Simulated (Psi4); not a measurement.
# CH4NSi (SMILES [H]/N=C/[SiH2]): levels of theory compared

We compute a comparison of 4 runs (UB3LYP/6-31G, UPBEh-3c/def2-mSVP, UPBE0/def2-SVP, UB97-D/cc-pCVDZ) of CH4NSi. 

The calculation is run with Psi4 1.11.

3 further runs of the same task are left out: 3 set aside as unsound or not needed.

### Step 1. The system as given

CH4NSi has 7 atoms, charge 0, and is taken as a doublet. SMILES: `[H]/N=C/[SiH2]`. The shape is that of a GFN2-xTB optimisation.

Bond lengths: N1–C2 1.286 Å, C2–Si3 1.829 Å, N1–H4 1.018 Å, C2–H5 1.102 Å, Si3–H6 1.445 Å, Si3–H7 1.453 Å. Angles: N1–C2–Si3 119.7°, N1–C2–H5 123.0°, Si3–C2–H5 117.4°, C2–N1–H4 114.6°, C2–Si3–H6 123.1°, C2–Si3–H7 118.6°, H6–Si3–H7 118.3°.

### Step 2. Energy and gradient at UB3LYP/6-31G (run 1)

job.in

```
memory 1600 mb

molecule system {
  0 2
  N
  C 1 r2
  Si 2 r3 1 a3
  H 1 r4 2 a4 3 d4
  H 2 r5 1 a5 4 d5
  H 3 r6 2 a6 5 d6
  H 3 r7 6 a7 2 d7

  r2 = 1.285946
  r3 = 1.828695
  a3 = 119.65598
  r4 = 1.018398
  a4 = 114.55275
  d4 = 179.9096
  r5 = 1.101603
  a5 = 122.97297
  d5 = -0.10621
  r6 = 1.445211
  a6 = 123.05912
  d6 = -179.84356
  r7 = 1.452682
  a7 = 118.33554
  d7 = -179.83833
  symmetry c1
  no_reorient
  no_com
}

set {
  basis                6-31G
  reference            uks
  puream               true
  e_convergence        1e-09
  d_convergence        1e-08
  scf_type             pk
  dft_radial_points    99
  dft_spherical_points 590
  maxiter              200
}

e_tot, wfn = gradient("b3lyp", return_wfn=True)
oeprop(wfn, "WIBERG_LOWDIN_INDICES", "QUADRUPOLE", "MAYER_INDICES")
```

Run with:

```
$ psi4 -i job.in -o job.out -n 1
```

job.out:

```text
[...]
  Running in c1 symmetry.
[...]
  Nuclear repulsion =   91.149023958918832
[...]
  Multiplicity = 2
[...]
  Nalpha       = 16
  Nbeta        = 15
[...]
    Number of basis functions: 39
[...]
   @UKS iter   1:  -384.30928323889987   -1.58420e-01   1.84497e-02 DIIS/ADIIS
[...]
   @UKS iter  14:  -384.60911648306723   -6.48015e-12   6.47593e-09 DIIS
[...]
   @S^2 Observed:                7.647847377E-01
[...]
    Orbital Energies [Eh]
    ---------------------
    Alpha Occupied:
       1A    -66.127347     2A    -14.331867     3A    -10.231166
       4A     -5.297313     5A     -3.657809     6A     -3.653880
       7A     -3.653542     8A     -0.918391     9A     -0.637453
      10A     -0.526213    11A     -0.511558    12A     -0.384895
      13A     -0.373937    14A     -0.350039    15A     -0.249111
      16A     -0.192059
    Alpha Virtual:
      17A     -0.005475    18A      0.036408    19A      0.066399
      20A      0.078519    21A      0.120401    22A      0.164157
      23A      0.169415    24A      0.227049    25A      0.237039
[...]
  @UKS Final Energy:  -384.60911648306723
   => Energetics <=
    Nuclear Repulsion Energy =             91.1490239589188320
    One-Electron Energy =                -709.5705935937244249
    Two-Electron Energy =                 261.8256484656547514
    DFT Exchange-Correlation Energy =     -28.0131953139163912
    Empirical Dispersion Energy =           0.0000000000000000
    VV10 Nonlocal Energy =                  0.0000000000000000
    Total Energy =                       -384.6091164830672255
[...]
  -Total Gradient:
     Atom            X                  Y                   Z
    ------   -----------------  -----------------  -----------------
       1        0.000086190259     0.008555502573     0.019670113617
       2       -0.000092911612    -0.009591668566    -0.012929030515
       3        0.000064195556    -0.003933108332    -0.003139153486
       4       -0.000056369789    -0.009481581235     0.004337653976
       5        0.000062347673     0.001623914566    -0.001773760058
       6       -0.000038725258     0.013105680249     0.009050215779
       7       -0.000024718214    -0.000280772586    -0.015212920835
[...]
 Multipole Moments:
 ------------------------------------------------------------------------------------
     Multipole            Electronic (a.u.)      Nuclear  (a.u.)        Total (a.u.)
 ------------------------------------------------------------------------------------
 L = 1.  Multiply by 2.5417464519 to convert [e a0] to [Debye]
 Dipole X            :         -0.0020407            0.0019559           -0.0000848
 Dipole Y            :         -0.0871438            0.5990981            0.5119543
 Dipole Z            :         -0.3082136            0.8480261            0.5398125
 Magnitude           :                                                    0.7439723
 L = 2.  Multiply by 1.3450342976 to convert [e a0^2] to [Debye ang]
 Quadrupole XX       :        -20.5273370            0.0000401          -20.5272969
 Quadrupole XY       :          0.0271156           -0.0307916           -0.0036760
[...]
```

It took 25 s on 1 thread of Intel Xeon Platinum 8259CL at 2.50GHz (Skylake/Cascade Lake), shared host; peak memory 0.62 GiB.

### Step 3. A single-point energy at UPBEh-3c/def2-mSVP (C-PCM ethanol) (run 2)

job.inp

```
memory 1.6 GB

molecule system {
  0 2
  N
  C 1 1.285946
  Si 2 1.828695 1 119.65598
  H 1 1.018398 2 114.55275 3 179.9096
  H 2 1.101603 1 122.97297 4 -0.10621
  H 3 1.445211 2 123.05912 5 -179.84356
  H 3 1.452682 6 118.33554 2 -179.83833
  symmetry c1
}

set globals {
  reference uks
  scf_type direct
  diis_max_vecs 3
  level_shift 0.3
  maxiter 100
  pcm true
}

pcm = {
  Units = Angstrom
  Medium {
    SolverType = CPCM
    Solvent = Ethanol
  }
  Cavity {
    Type = GePol
    RadiiSet = UFF
    Scaling = False
    Area = 0.3
    Mode = Implicit
  }
}

energy_value = energy("pbeh-3c")
print_variables()
```

Run with:

```
$ psi4 job.inp job.out -n 1
```

job.out:

```text
[...]
  Running in c1 symmetry.
[...]
  Nuclear repulsion =   91.149023958918846
[...]
  Multiplicity = 2
[...]
  Nalpha       = 16
  Nbeta        = 15
[...]
    Number of basis functions: 56
[...]
   @DF-UKS iter   1:  -383.89541620261741   -4.02195e-01   1.06245e-02 ADIIS/DIIS/SHIFT
[...]
   @UKS iter  20:  -384.09475526454355   -1.12902e-09   9.80168e-07 DIIS
[...]
   @S^2 Observed:                7.793589914E-01
[...]
    Orbital Energies [Eh]
    ---------------------
    Alpha Occupied:
       1A    -66.735508     2A    -14.632358     3A    -10.485257
       4A     -5.519657     5A     -3.815812     6A     -3.808712
       7A     -3.808197     8A     -0.998224     9A     -0.700784
      10A     -0.577185    11A     -0.562815    12A     -0.434138
      13A     -0.414487    14A     -0.401525    15A     -0.313291
      16A     -0.223381
    Alpha Virtual:
      17A      0.019552    18A      0.062447    19A      0.098326
      20A      0.114145    21A      0.181129    22A      0.196630
      23A      0.244560    24A      0.380053    25A      0.426532
[...]
  @UKS Final Energy:  -384.09475526454355
   => Energetics <=
    Nuclear Repulsion Energy =             91.1490239589188462
    One-Electron Energy =                -709.7946511378708010
    Two-Electron Energy =                 254.7002017923854851
    DFT Exchange-Correlation Energy =     -20.1459437470750942
    Empirical Dispersion Energy =           0.0046789298851425
    VV10 Nonlocal Energy =                  0.0000000000000000
    PCM Polarization Energy =              -0.0080650607871405
    Total Energy =                       -384.0947552645435508
[...]
 Multipole Moments:
 ------------------------------------------------------------------------------------
     Multipole            Electronic (a.u.)      Nuclear  (a.u.)        Total (a.u.)
 ------------------------------------------------------------------------------------
 L = 1.  Multiply by 2.5417464519 to convert [e a0] to [Debye]
 Dipole X            :         -0.0019669            0.0019559           -0.0000110
 Dipole Y            :         -0.1038579            0.5990981            0.4952402
 Dipole Z            :         -0.1270416            0.8480261            0.7209845
 Magnitude           :                                                    0.8746894
[...]
```

Wall time 20 s (1 thread of Intel Xeon Platinum 8259CL at 2.50GHz (Skylake/Cascade Lake), shared host); peak memory 0.44 GiB.

Run 3 isn't shown in full; the table further down has it.

### Step 4. The energy at UB97-D/cc-pCVDZ (density fitting) (run 4)

input.json

```json
{
  "schema_name": "qcschema_input",
  "schema_version": 1,
  "molecule": {
    "schema_name": "qcschema_molecule",
    "schema_version": 2,
    "symbols": ["N", "C", "Si", "H", "H", "H", "H"],
    "geometry": [-2.92692121, -0.24972731, -0.30127904, -0.59344959, -0.22136252, -0.979086, 1.8637046, 0.38070423, 1.37505921, -4.17020982, -0.59566057, -1.72894823, 0.02039014, -0.5471324, -2.94139651, 1.32082407, 0.83102596, 4.01345704, 4.4856807, 0.40213372, 0.56219352],
    "molecular_charge": 0,
    "molecular_multiplicity": 2,
    "fix_com": true,
    "fix_orientation": true
  },
  "driver": "energy",
  "model": {
    "method": "b97-d",
    "basis": "cc-pCVDZ"
  },
  "keywords": {
    "reference": "uks",
    "scf_type": "mem_df",
    "s_orthogonalization": "partialcholesky",
    "level_shift": 0.5,
    "maxiter": 80
  }
}
```

Run with:

```
$ psi4 --qcschema input.json -n 1 --memory 1600MB
```

stdout:

```text
[...]
  Running in c1 symmetry.
[...]
  Nuclear repulsion =   91.149019506951177
[...]
  Multiplicity = 2
[...]
  Nalpha       = 16
  Nbeta        = 15
[...]
    Number of basis functions: 83
[...]
   @DF-UKS iter   1:  -384.15442586603831   -2.82660e-03   1.09983e-02 ADIIS/DIIS/SHIFT
[...]
   @DF-UKS iter  11:  -384.60464032240185   -1.76985e-08   3.94698e-07 DIIS
[...]
   @S^2 Observed:                7.613813020E-01
[...]
    Orbital Energies [Eh]
    ---------------------
    Alpha Occupied:
       1A    -65.386911     2A    -13.989720     3A     -9.947357
       4A     -5.095252     5A     -3.512944     6A     -3.509410
       7A     -3.508900     8A     -0.821109     9A     -0.568419
      10A     -0.465943    11A     -0.448932    12A     -0.335392
      13A     -0.329743    14A     -0.303673    15A     -0.211423
      16A     -0.163070
    Alpha Virtual:
      17A     -0.036124    18A     -0.001633    19A      0.029836
      20A      0.043528    21A      0.085099    22A      0.124255
      23A      0.204518    24A      0.248917    25A      0.275613
[...]
  @DF-UKS Final Energy:  -384.60464032240185
   => Energetics <=
    Nuclear Repulsion Energy =             91.1490195069511770
    One-Electron Energy =                -710.2567378901009079
    Two-Electron Energy =                 269.1857326954575456
    DFT Exchange-Correlation Energy =     -34.6795714368128856
    Empirical Dispersion Energy =          -0.0030831978968095
    VV10 Nonlocal Energy =                  0.0000000000000000
    Total Energy =                       -384.6046403224018491
[...]
 Multipole Moments:
 ------------------------------------------------------------------------------------
     Multipole            Electronic (a.u.)      Nuclear  (a.u.)        Total (a.u.)
 ------------------------------------------------------------------------------------
 L = 1.  Multiply by 2.5417464519 to convert [e a0] to [Debye]
 Dipole X            :         -3.3944470            3.6994035            0.3049564
 Dipole Y            :         -2.4077044            2.3439596           -0.0637448
 Dipole Z            :        -11.6234382           11.1726655           -0.4507728
 Magnitude           :                                                    0.5479579
[...]
```

The result, in JSON:

```text
{
 "driver": "energy",
 "model": {
  "method": "b97-d",
  "basis": "cc-pCVDZ"
 },
 "success": true,
 "return_result": -384.60464032240185,
 "properties": {
  "calcinfo_nbasis": 83,
  "calcinfo_nmo": 83,
  "calcinfo_nalpha": 16,
  "calcinfo_nbeta": 15,
  "calcinfo_natom": 7,
  "nuclear_repulsion_energy": 91.14901950695118,
  "return_energy": -384.60464032240185,
  "scf_one_electron_energy": -710.2567378901009,
  "scf_two_electron_energy": 269.18573269545755,
  "scf_xc_energy": -34.679571436812886,
  "scf_dispersion_correction_energy": -0.0030831978968094745,
  "scf_dipole_moment": [0.3049564400227509, -0.06374479126631316, -0.45077275174019427],
  "scf_total_energy": -384.60464032240185,
  "scf_iterations": 11
 }
}
```

Run time: 11 s. Hardware: 1 thread of Intel Xeon Platinum 8259CL at 2.50GHz (Skylake/Cascade Lake), shared host; peak memory 0.55 GiB.

### Step 5. All runs side by side

```tsv
run	level	task	integrals	energy (Eh)	dipole moment (D)	HOMO energy (eV)	LUMO energy (eV)	wall time
1	UB3LYP/6-31G	gradient	pk	-384.609116	1.89	-5.23	-2.61	25 s
2	UPBEh-3c/def2-mSVP (C-PCM ethanol)	energy	direct	-384.094755	2.22	-6.08	-1.59	20 s
3	UPBE0/def2-SVP	gradient	pk	-384.266613	1.57	-5.52	-2.24	47 s
4	UB97-D/cc-pCVDZ (density fitting)	energy	mem_df	-384.604640	1.39	-4.44	-3.41	11 s
```

### Step 6. What came out

| quantity | value |
| --- | --- |
| run 4: total energy | -384.60464 Eh |
| run 4: dipole moment | 1.39 D |
| run 4: HOMO energy (highest over α and β) | -4.44 eV |
| run 4: LUMO energy (lowest over α and β) | -3.41 eV |
| run 4: dispersion energy | -8.09 kJ/mol |
| run 4: ⟨S²⟩ | 0.761 |

**Reading.** The dipole moment (its size) runs from 1.39 D (UB97-D/cc-pCVDZ) to 2.22 D (UPBEh-3c/def2-mSVP). The two ends differ in method and basis and solvent. Totals of different functionals can't be ranked against each other. All runs together took 1.7 min, the longest 47 s.
